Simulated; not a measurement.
System: SO2, charge 0, multiplicity 3. This is an excited triplet: at this geometry the singlet lies 2.83 eV lower at wB97M-V/def2-TZVPD. 
Coordinates optimised at B3LYP-D3(BJ)/def2-TZVP:
```
S
O 1 1.5003
O 1 1.5003 2 125.56
```
Charge 0, spin multiplicity 3.

Computed values are from the program. UHF or UKS for open shells. No spin-orbit coupling. Non-relativistic.

```
Item                                                                    Value
---------------------------  ------------------------------------------------
dipole moment                               1.18 D at CCSD(T)/aug-cc-pV(D+d)Z
zero-point energy            3.3 kcal/mol at B3LYP-D3(BJ)/def2-TZVP, harmonic
highest harmonic wavenumber                952 cm⁻¹ at B3LYP-D3(BJ)/def2-TZVP
T1 diagnostic                                       0.027 at CCSD/cc-pV(Q+d)Z
```

The Hartree-Fock reference is unstable (checked in the largest basis), which strains HF and MP2.
